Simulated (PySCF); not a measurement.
# BS with other numerical set-ups

Aim: see how much the energy and properties of BS depend on the numerical set-up.

The runs use PySCF 2.14.0; each script names its method and basis.

3 further runs of the same task are left out: 3 that didn't finish.

**1. The system as given**

BS: 2 atoms, charge 0, spin multiplicity 2.

Bond lengths: B1–S2 1.620 Å.

**2. Base script**

File input.py:

```python
from pyscf import gto, scf

mol = gto.M(
    atom='B 0 0 0; S 0 0 1.62',
    basis='minao',
    charge=0,
    spin=1,
    verbose=3,
)
mf = scf.UHF(mol)
mf.kernel()
mf.stability(internal=True, external=True)
mf.dip_moment()
print('orbital energies (hartree):', [e[max(0, n-3):n+3].round(4) for e, n in zip(mf.mo_energy, mol.nelec)])
```

Command:

```
> python input.py
```

Its log is not repeated here.

It gives: E(SCF) = -422.075428 Eh, ⟨S²⟩ = 0.881, μ = 1.31 D, internal stable; real -> complex stable; UHF/UKS -> GHF/GKS stable.

The bond length is a typed value, not an optimised one.

**3. Density fitting weigend**

Edit 1 changes density fitting: none → weigend.

Edit input.py of step 2 so:

```diff
@@ -10,2 +10,3 @@
 mf = scf.UHF(mol)
+mf = mf.density_fit(auxbasis='weigend')
 mf.kernel()
```

Command:

```
> python input.py
```

The log of the run:

```text
WARN: HOMO -0.189933745353512 >= LUMO -0.189933745353512

converged SCF energy = -419.748936566283  <S^2> = 0.89889972  2S+1 = 2.1437348
<class 'pyscf.df.df_jk.DFUHF'> wavefunction is stable in the internal stability analysis
<class 'pyscf.df.df_jk.DFUHF'> wavefunction is stable in the real -> complex stability analysis
<class 'pyscf.df.df_jk.DFUHF'> wavefunction is stable in the UHF/UKS -> GHF/GKS stability analysis
Dipole moment(X, Y, Z, Debye): -0.00000, -0.00000, -0.82066
orbital energies (hartree): [array([-0.4719, -0.4416, -0.4416,  0.0448,  0.0448,  0.425 ]), array([-0.5623, -0.4619, -0.4619,  0.0094,  0.112 ,  0.112 ])]
```

It took 0.84 s on 1 thread, shared host.

Outcome: E(SCF) = -419.748937 Eh (+63.3071 eV from the base), ⟨S²⟩ = 0.899, μ = 0.82 D, internal stable; real -> complex stable; UHF/UKS -> GHF/GKS stable.

The weigend set is made for the Coulomb term alone, and here it fits exchange too. Fitting should move the energy by under a millihartree an atom: this set doesn't cover the cores, and the row isn't comparable.

**4. Sto-3g**

Edit 2 changes basis set: minao → sto-3g.

Edit input.py of step 2 so:

```diff
@@ -4,3 +4,3 @@
     atom='B 0 0 0; S 0 0 1.62',
-    basis='minao',
+    basis='sto-3g',
     charge=0,
```

Command:

```
> python input.py
```

The log of the run:

```text
WARN: HOMO -0.110450597101927 >= LUMO -0.110450597101927

converged SCF energy = -417.467051932407  <S^2> = 1.0498857  2S+1 = 2.2802506
<class 'pyscf.scf.uhf.UHF'> wavefunction is stable in the internal stability analysis
<class 'pyscf.scf.uhf.UHF'> wavefunction is stable in the real -> complex stability analysis
<class 'pyscf.scf.uhf.UHF'> wavefunction is stable in the UHF/UKS -> GHF/GKS stability analysis
Dipole moment(X, Y, Z, Debye):  0.00000, -0.00000, -0.93476
orbital energies (hartree): [array([-0.3338, -0.2716, -0.2716,  0.2578,  0.2578,  0.7516]), array([-0.4083, -0.3119, -0.3119,  0.2466,  0.3785,  0.3785])]
```

Wall time 0.81 s (1 thread, shared host).

This run: E(SCF) = -417.467052 Eh (+125.4003 eV from the base), ⟨S²⟩ = 1.050, μ = 0.93 D, internal stable; real -> complex stable; UHF/UKS -> GHF/GKS stable.

**5. Cc-pvdz-dk (X2C on)**

Edit 3 changes basis set: minao → cc-pvdz-dk; spin-free X2C: off → on.

Edit input.py of step 2 so:

```diff
@@ -4,3 +4,3 @@
     atom='B 0 0 0; S 0 0 1.62',
-    basis='minao',
+    basis='cc-pvdz-dk',
     charge=0,
@@ -10,2 +10,3 @@
 mf = scf.UHF(mol)
+mf = mf.sfx2c1e()
 mf.kernel()
```

Command:

```
> python input.py
```

The log of the run:

```text
WARN: HOMO -0.185319256438942 >= LUMO -0.185319256438942

converged SCF energy = -423.257731679549  <S^2> = 0.84671123  2S+1 = 2.0944796
<class 'pyscf.x2c.sfx2c1e.sfX2C1eUHF'> wavefunction is stable in the internal stability analysis
<class 'pyscf.x2c.sfx2c1e.sfX2C1eUHF'> wavefunction is stable in the real -> complex stability analysis
<class 'pyscf.x2c.sfx2c1e.sfX2C1eUHF'> wavefunction is stable in the UHF/UKS -> GHF/GKS stability analysis
Dipole moment(X, Y, Z, Debye):  0.00000, -0.00000, -1.41669
orbital energies (hartree): [array([-0.461 , -0.4011, -0.4011,  0.0664,  0.0664,  0.2389]), array([-0.54  , -0.4155, -0.4155,  0.0201,  0.1173,  0.1173])]
```

Wall time 1 s (1 thread, shared host).

Outcome: E(SCF) = -423.257732 Eh, ⟨S²⟩ = 0.847, μ = 1.42 D, internal stable; real -> complex stable; UHF/UKS -> GHF/GKS stable.

**6. All runs together**

```csv
run,E(SCF) (hartree),from base (eV),"gap, α spin (eV)",SCF dipole (D),functions,after the SCF
base,-422.075428,0,13.16,1.31,14,stable
density fitting weigend,-419.748937,+63.3071,13.24,0.82,14,stable
sto-3g,-417.467052,+125.4003,14.41,0.93,14,stable
cc-pvdz-dk (X2C on),-423.257732,not comparable,12.72,1.42,32,stable
```

Wall time on 1 thread, shared host, start-up included: base 0.88 s; density fitting weigend 0.84 s; sto-3g 0.81 s; cc-pvdz-dk (X2C on) 1 s.

The largest comparable shift of the SCF energy, +125.400 eV, comes with the run “sto-3g”. sto-3g (14 functions) gives an energy 125.40 eV higher than minao (14).
